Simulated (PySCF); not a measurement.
Which proton of cyclopentadiene is most acidic?

System: cyclopentadiene, `C1=CCC=C1` (C5H6). Numbering: `[CH:1]1=[CH:2][CH2:3][CH:4]=[CH:5]1` These are map numbers, not IUPAC locants.

Level of theory: ωB97X-D3(BJ)/ma-def2-TZVP single points in PySCF, grid level 2; every species was optimised with PBE0-D3(BJ)/ma-def2-SVP. ωB97X-D3(BJ) is ωB97X-V with D3(BJ) in place of VV10. Thermal corrections: PBE0-D3(BJ)/ma-def2-SVP frequencies, unscaled, ideal gas at 298.15 K and 1 bar, quasi-RRHO entropy.

| site | product | ΔH(acid) / eV | ΔG(acid) / eV | gas share | above best in toluene / eV |
| --- | --- | --- | --- | --- | --- |
| C3 (allylic carbon) | `c1cc[cH-]c1` | 15.50 | 15.21 | > 99.9 % | 0.000 |
| C2 (alkene carbon) | `[C-]1=CC=CC1` | 17.55 | 17.19 | < 0.1 % | 1.889 |
| C1 (alkene carbon) | `[C-]1=CCC=C1` | 17.63 | 17.27 | < 0.1 % | 1.955 |

ΔH and ΔG refer to AH → A⁻ + H⁺ in the gas phase. Shares are Boltzmann weights among the listed products; an error of 10 kJ/mol changes a ratio about 56-fold. Sites whose products fell apart, merged with another or lost in a GFN2-xTB screen aren't listed. Values in solvent are IEF-PCM free energies relative to the most favourable product.

Of the listed sites C3 (allylic carbon) is favoured in the gas phase, 1.98 eV ahead of C2 in free energy.

In toluene the product from C3 is solvated 1.39 eV more strongly than the parent (electrostatics only).

Measured values (NIST Chemistry WebBook, evaluated or the median of agreeing entries): deprotonation enthalpy (ΔH) 1485 kJ/mol (computed 1495, difference 10); gas-phase acidity (ΔG) 1457 kJ/mol (computed 1468, difference 11). These are compared with the most favourable site that keeps the skeleton.

Caveats: the order of C2 and C1 is undecided: the gaps lie inside the method's error (some 10 kJ/mol, one structure a species).

Structures, frequencies and single points took 11 min of wall time on 1 thread of Arm Neoverse V2 (shared host), launched as `OMP_NUM_THREADS=1 python redox_run.py task.json out`.
